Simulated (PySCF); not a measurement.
# triplet PNH4: levels of theory compared

Wanted: a comparison of 6 runs (UB2PLYP/STO-3G, UB3LYP/STO-3G, UM06-2X/STO-3G, UPBE0/STO-3G, NEVPT2(4,4)/STO-3G, ROCCSD(T)/STO-3G) of triplet PNH4. Input form: a Python script.

Program for the calculation: PySCF 2.14.0.

11 further runs of the same task are left out: 11 set aside as unsound or not needed.

## (1) The structure to begin with

PNH4 has 6 atoms, charge 0, and is taken as a triplet. As SMILES of the parent species, `N=[PH3]`. The shape is that of a GFN2-xTB optimisation. That shape belongs to the parent species and isn't relaxed for this state.

Bond lengths: N1–P2 1.541 Å, N1–H3 1.008 Å, P2–H4 1.400 Å, P2–H5 1.400 Å, P2–H6 1.376 Å. Angles: N1–P2–H4 122.7°, N1–P2–H5 122.7°, N1–P2–H6 107.3°, P2–N1–H3 115.5°, H4–P2–H5 97.9°, H4–P2–H6 101.3°, H5–P2–H6 101.2°.

## (2) A single-point energy at UB2PLYP/STO-3G (run 1)

input.xyz reads:

```xyz
6
H4NP
N      0.614450    -0.712610     0.868100
P     -0.156770     0.225050    -0.081540
H      1.035260    -1.519270     0.433750
H     -1.299680    -0.179570    -0.781270
H      0.465280     0.930830    -1.118320
H     -0.658550     1.255570     0.679280
```

job.py reads:

```python
from pyscf import gto, dft, mp

molecule = gto.Mole()
molecule.atom = 'input.xyz'
molecule.verbose = 3
molecule.max_memory = 1860
molecule.spin = 2
molecule.basis = 'sto-3g'
molecule.charge = 0
molecule.build()

mf = dft.UKS(molecule, xc='0.53*HF + 0.47*B88, 0.73*LYP')
mf.grids.level = 5
mf.conv_tol = 1e-10
mf.kernel()
if not mf.converged:
    mf = mf.newton().run(mf.mo_coeff, mf.mo_occ)

pt = mp.MP2(mf, frozen=6).run()
e_tot = mf.e_tot + 0.27 * pt.e_corr
print('PT2 part  %.8f' % (0.27 * pt.e_corr))
print('Final energy', e_tot)
```

Started as:

```bash
$ OMP_NUM_THREADS=1 python job.py
```

The log of the run:

```text
WARN: HOMO 0.231952929007391 >= LUMO -0.241993988705482

WARN: HOMO 0.137852264561501 >= LUMO 0.102102430695542

WARN: HOMO 0.13475252686158 >= LUMO 0.122835031466326

WARN: HOMO 0.133407027376872 >= LUMO 0.122852963281821

WARN: HOMO 0.133826519677669 >= LUMO 0.123478563008893

WARN: HOMO 0.133706253754244 >= LUMO 0.123586220979778

WARN: HOMO 0.133745553235746 >= LUMO 0.123652314179406

WARN: HOMO 0.133755286546179 >= LUMO 0.123663939246721

WARN: HOMO 0.13375821122412 >= LUMO 0.123671057638361

WARN: HOMO 0.133757393158231 >= LUMO 0.123672713033208

WARN: HOMO 0.133757158057126 >= LUMO 0.123672339827346

WARN: HOMO 0.133757175309395 >= LUMO 0.123672806792428

WARN: HOMO 0.133757179818024 >= LUMO 0.123672845584162

WARN: HOMO 0.133757164467013 >= LUMO 0.123672734871691

converged SCF energy = -393.224680249283  <S^2> = 2.0244788  2S+1 = 3.016275
E(UMP2) = -393.313039359718  E_corr = -0.0883591104355216
E(SCS-UMP2) = -393.32386559648  E_corr = -0.0991853471970955
PT2 part  -0.02385696
Final energy -393.24853720910045
```

Run time: 5.1 s. Hardware: 1 thread of Arm Neoverse V2, shared host; peak memory 0.2 GiB.

## (3) The energy at UB3LYP/STO-3G (run 2)

job.py reads:

```python
from pyscf import gto, dft

mol = gto.M(
    atom='''
N        0.614450      -0.712610       0.868100
P       -0.156770       0.225050      -0.081540
H        1.035260      -1.519270       0.433750
H       -1.299680      -0.179570      -0.781270
H        0.465280       0.930830      -1.118320
H       -0.658550       1.255570       0.679280
''',
    spin=2,
    basis='sto-3g',
    verbose=3,
    max_memory=1860,
)

mf = dft.UKS(mol)
mf.xc = 'b3lyp'
mf.grids.level = 5
mf.conv_tol = 1e-10
mf.kernel()
if not mf.converged:
    mf = mf.newton().run(mf.mo_coeff, mf.mo_occ)

etot = mf.e_tot
print('E(%s) = %.9f' % ('B3LYP', etot))
```

Started as:

```bash
$ OMP_NUM_THREADS=1 python job.py
```

The log of the run:

```text
WARN: HOMO 0.165330893782291 >= LUMO -0.255164749406444

WARN: HOMO 0.198065094764512 >= LUMO 0.0961743496767747

WARN: HOMO 0.18334604339207 >= LUMO -0.000777898352659623

WARN: HOMO 0.181716271935217 >= LUMO 0.0142606157635226

WARN: HOMO 0.179542277963638 >= LUMO 0.0136253729157367

WARN: HOMO 0.180188612791982 >= LUMO 0.014790356975915

WARN: HOMO 0.180044680637957 >= LUMO 0.0150884627912331

WARN: HOMO 0.180065573979601 >= LUMO 0.0151692054364624

WARN: HOMO 0.1800593104523 >= LUMO 0.0151756413027397

WARN: HOMO 0.180059150538417 >= LUMO 0.0151856776380718

WARN: HOMO 0.180058938668423 >= LUMO 0.0151874667722867

WARN: HOMO 0.180058561644098 >= LUMO 0.0151872427902787

WARN: HOMO 0.180058480149617 >= LUMO 0.0151874316605594

converged SCF energy = -393.509843023149  <S^2> = 2.0117014  2S+1 = 3.0077908
E(B3LYP) = -393.509843023
```

It took 4.8 s on 1 thread of Arm Neoverse V2, shared host; peak memory 0.2 GiB.

Run 3 isn't shown in full; the table further down has it.

## (4) The energy at UPBE0/STO-3G (run 4)

input.py reads:

```python
from pyscf import gto, dft

system = gto.Mole()
system.atom = [
    ('N', (0.614450, -0.712610, 0.868100)),
    ('P', (-0.156770, 0.225050, -0.081540)),
    ('H', (1.035260, -1.519270, 0.433750)),
    ('H', (-1.299680, -0.179570, -0.781270)),
    ('H', (0.465280, 0.930830, -1.118320)),
    ('H', (-0.658550, 1.255570, 0.679280)),
]
system.verbose = 3
system.spin = 2
system.max_memory = 1860
system.charge = 0
system.basis = 'sto-3g'
system.build()

mf = dft.UKS(system, xc='pbe0')
mf.conv_tol = 1e-10
mf.grids.level = 5
mf.kernel()
if not mf.converged:
    mf = mf.newton().run(mf.mo_coeff, mf.mo_occ)

etot = mf.e_tot
print('E(%s) = %.9f' % ('PBE0', etot))
```

Started as:

```bash
$ OMP_NUM_THREADS=1 python input.py
```

The log of the run:

```text
WARN: HOMO 0.176606022624785 >= LUMO -0.253640932318832

WARN: HOMO 0.198281601366106 >= LUMO 0.11034342032454

WARN: HOMO 0.181314849337141 >= LUMO 0.0178964310370766

WARN: HOMO 0.178868556214465 >= LUMO 0.033645005085188

WARN: HOMO 0.177178437398114 >= LUMO 0.0338361085491311

WARN: HOMO 0.177807613593129 >= LUMO 0.0351363661857392

WARN: HOMO 0.177671067832112 >= LUMO 0.0354464567486701

WARN: HOMO 0.177702585576918 >= LUMO 0.0355462066888184

WARN: HOMO 0.177698400932333 >= LUMO 0.0355621771007576

WARN: HOMO 0.177699395301718 >= LUMO 0.0355763771929651

WARN: HOMO 0.17769901778151 >= LUMO 0.0355788271931922

WARN: HOMO 0.177698658204804 >= LUMO 0.0355798294628882

WARN: HOMO 0.17769859965489 >= LUMO 0.0355798019786594

converged SCF energy = -393.322181167226  <S^2> = 2.0129111  2S+1 = 3.0085951
E(PBE0) = -393.322181167
```

Wall time 4.5 s (1 thread of Arm Neoverse V2, shared host); peak memory 0.2 GiB.

Run 5 isn't shown in full; the table further down has it.

## (5) A single-point energy at ROCCSD(T)/STO-3G (run 6)

geometry.xyz reads:

```xyz
6

N      0.614450    -0.712610     0.868100
P     -0.156770     0.225050    -0.081540
H      1.035260    -1.519270     0.433750
H     -1.299680    -0.179570    -0.781270
H      0.465280     0.930830    -1.118320
H     -0.658550     1.255570     0.679280
```

calc.py reads:

```python
from pyscf import gto, cc

molecule = gto.M(
    atom='geometry.xyz',
    basis='sto-3g',
    charge=0,
    verbose=3,
    spin=2,
    max_memory=1860,
)

hf = molecule.ROHF()
hf.conv_tol = 1e-10
hf.kernel()
if not hf.converged:
    hf = hf.newton().run(hf.mo_coeff, hf.mo_occ)

mycc = cc.CCSD(hf, frozen=6)
mycc.kernel()
e_t = mycc.ccsd_t()
energy = mycc.e_tot + e_t
print('E(%s) = %.9f' % ('CCSD(T)', energy))
```

Started as:

```bash
$ OMP_NUM_THREADS=1 python calc.py
```

The log of the run:

```text
converged SCF energy = -392.568938054818

WARN: RCCSD method does not support ROHF method. ROHF object is converted to UHF object and UCCSD method is called.

E(UCCSD) = -392.6785020501701  E_corr = -0.1095639953522602
UCCSD(T) correction = -0.00170273570561396
E(CCSD(T)) = -392.680204786
```

It took 0.76 s on 1 thread of Arm Neoverse V2, shared host; peak memory 0.12 GiB.

## (6) Overview of the runs

| run | level | frozen core orbitals | integration grid | energy (Eh) | dipole moment (D) of the reference | ⟨S²⟩ | wall time |
| --- | --- | --- | --- | --- | --- | --- | --- |
| 1 | UB2PLYP/STO-3G | 6 | 5 | -393.248537 | 0.72 | 2.024 | 5.1 s |
| 2 | UB3LYP/STO-3G | – | 5 | -393.509843 | 0.69 | 2.012 | 4.8 s |
| 3 | UM06-2X/STO-3G | – | 5 | -393.497846 | 0.71 | 2.012 | 6.9 s |
| 4 | UPBE0/STO-3G | – | 5 | -393.322181 | 0.75 | 2.013 | 4.5 s |
| 5 | NEVPT2(4,4)/STO-3G | – | – | -392.655414 | 0.84 | – | 1.1 s |
| 6 | ROCCSD(T)/STO-3G | 6 | – | -392.680205 | 0.84 | 2.000 | 0.76 s |

## (7) Summary of results

```
                                          quantity          value
                               run 6: total energy  -392.68020 Eh
       run 6: dipole moment (Hartree–Fock density)         0.84 D
run 6: correlation energy (6 core orbitals frozen)     -111.3 mEh
                             run 6: (T) correction      -1.70 mEh
          run 6: ⟨S²⟩ of the reference determinant          2.000
                              run 6: T1 diagnostic          0.028
```

In words: Over runs 1, 2, 3, 4 the dipole moment (its size) runs from 0.69 D (UB3LYP/STO-3G) to 0.75 D (UPBE0/STO-3G). Totals of different functionals can't be ranked against each other. In runs 1, 2, 3, 4, 5, 6 the basis is minimal, so the values are rough. All runs together took 23 s, the longest 6.9 s.
